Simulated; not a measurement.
hcp Be

All values below come from PBE (plane waves, PAW).

Run with plane-wave cutoff 500 eV, 4×4×3 k mesh (along the axes of the cell as run), Fermi–Dirac smearing 0.1 eV, cell of 96 sites, scalar-relativistic PAW data made under PBE.

Cell: relaxed at this level.

For hcp Be, the vacancy formation energy before relaxation is 1.16 eV.

Note: energies are extrapolated to zero smearing, and mesh and cell size move such values by some hundredths of an eV or more.

The computed numbers hold no vibrational or temperature effects.
